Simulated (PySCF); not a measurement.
Borole, C4H5B.
SMILES: `C1=CC=CB1`

Linear response at PBE0/aug-cc-pVTZ (PySCF, frozen core in the response, non-relativistic). Geometry: PBE0-D3(BJ)/def2-TZVP; no solvent, vibrations or thermal averaging.

Static isotropic polarisability: 57.03 au (8.45 Å³), principal values 39.5, 62.6, 69.0 au.

Question: What is the polarisability at 1064 nm and at the sodium D line?

Answer: 57.74 au at 1064 nm (+1.2 %), 60.37 au at 589.3 nm (+5.9 %). The lowest singlet lies at 514 nm (f = 0.003), near or inside this range; the response is undamped and has a pole at each allowed excitation.

Question: What is the isotropic C6 coefficient between two such molecules, C6 = (3/π)∫α(iω)² dω?

Answer: 1230 au (Eh·bohr⁶) by a ten-point quadrature over imaginary frequencies, which is 735 eV·Å⁶ or 70.9 J·nm⁶/mol.

Question: Which effective excitation energy ω̄ makes London's formula C6 = (3/4)α²ω̄ exact here?

Answer: ω̄ = 4·C6/(3α²) = 0.504 Eh = 13.7 eV.

Question: What does −C6/R⁶ come to at R = 12 Å between centres?

Answer: -24 J/mol. This is the leading, orientation-averaged term; C8 and higher terms are left out.

Question: How many electrons N does the Slater–Kirkwood formula C6 = (3/4)·√N·α^(3/2) need to give this C6?

Answer: N = (4·C6/3)²/α³ = 14.5; the species has 34 electrons in all.

Question: How anisotropic is the static polarisability, by Δα² = ½[(α1 − α2)² + (α2 − α3)² + (α3 − α1)²]?

Answer: Δα = 26.9 au, or 0.47 of the isotropic value.

Question: The lowest 10 singlets have (eV, f): 2.41, 0.003; 4.41, 0.000; 4.46, 0.001; 5.73, 0.000; 5.74, 0.000; 5.97, 0.053; 6.23, 0.029; 6.37, 0.000; 6.58, 0.007; 6.75, 0.000. What share of the static polarisability do they carry in the sum over states α = Σ f/ω²?

Answer: 2.25 au, 3.9 % of α; the largest term, 1.10 au, is that of the state at 5.97 eV. Their oscillator strengths add up to 0.09. Higher states carry the rest.

Question: What three-body coefficient follows from the one-pole estimate C9 = (3/4)·α·C6?

Answer: 52600 au. This is an estimate from the two numbers above, not a computed integral.

Run time: the TDDFT PBE0/aug-cc-pVTZ run behind this (10 atoms in its input) needed 38 s on one thread of Intel Xeon Platinum 8488C, with a peak memory of 1 GiB. The host was shared, so the time is rough.
